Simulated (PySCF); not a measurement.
Rows and methods have been separated. Pair them.

Species: oxalyl fluoride, C2F2O2.
Numbering: `[O:1]=[C:2]([F:3])[C:4](=[O:5])[F:6]`

The closed-shell ground state was solved 3 times with PySCF (density fitting, gas phase), always in the def2-SVPD basis (132 functions), with these functionals: CAM-B3LYP, LC-wPBE and wB97X-D. Geometry: PBE0-D3(BJ)/def2-SVP, one conformer, isolated molecule.

| row | total energy (Eh) | HOMO (eV) | LUMO (eV) |
| --- | --- | --- | --- |
| P | -425.7985 | -12.62 | -0.95 |
| Q | -425.9110 | -11.77 | -1.55 |
| R | -425.9187 | -11.36 | -2.26 |

Problem. Which functional belongs to which row?

Solution. P = LC-wPBE, Q = wB97X-D, R = CAM-B3LYP. By rising HOMO–LUMO gap: CAM-B3LYP (range-separated hybrid) 9.10 eV; wB97X-D (range-separated hybrid) 10.22 eV; LC-wPBE (range-separated hybrid) 11.67 eV. Total energies of different functionals aren't bounds to one another; each is stationary for its own functional.

Shape of the structure used: `[O:1]=[C:2]([F:3])[C:4](=[O:5])[F:6]`: O1–C2–C4–O5 -179°.

wB97X-D is run here without its empirical dispersion term; that term would change no orbital, density or response property at a fixed geometry.

Wall time of the runs with 6 atoms in the input: TDDFT wB97X-D/def2-SVPD, 19 s; TDDFT CAM-B3LYP/def2-SVPD, 21 s; TDDFT LC-wPBE/def2-SVPD, 28 s. They ran on one thread of AMD EPYC 7R43. This isn't a like-for-like benchmark. The hosts were shared with other jobs.
